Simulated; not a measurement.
Isomers of C3H6OS, relaxed with PBE0-D4/def2-TZVP; electronic energies, one conformer each and not always the lowest. Functionals use def2-TZVPP; CBS adds triple-zeta CCSD(T) − MP2 to the MP2 limit of def2-TZVPP and def2-QZVPP.

Question: Order them by energy at frozen-core CCSD(T)/CBS, lowest first. (An estimate is asked.)
A. `C1CSCO1`
B. `SCC1CO1`
C. `OC1CCS1`
D. `SC1COC1`

Answer: A (0.0 kcal/mol), C (4.1 kcal/mol), B (19.5 kcal/mol), D (20.8 kcal/mol).

Question: How do r2SCAN-D4, MP2/CBS(def2), B3LYP-D4, ωB97M-V place them (kcal/mol, against `C1CSCO1`)? (Best estimate.)

Answer: The calculation gave: 
```tsv
isomer	r2SCAN-D4	MP2/CBS(def2)	B3LYP-D4	ωB97M-V
`SCC1CO1`	18.5	19.4	18.9	18.9
`SC1COC1`	21.7	21.8	20.5	20.0
`OC1CCS1`	5.1	3.5	5.1	4.2
```

B3LYP here is the variant with VWN-RPA as its local correlation; programs differ in this.

Wall times of runs on species here: CCSD(T)/def2-TZVPP single point (4 runs), 1.8 to 3.2 min each. They ran on 4 threads of Arm Neoverse V1 or Arm Neoverse V2. Shared hosts; development build.
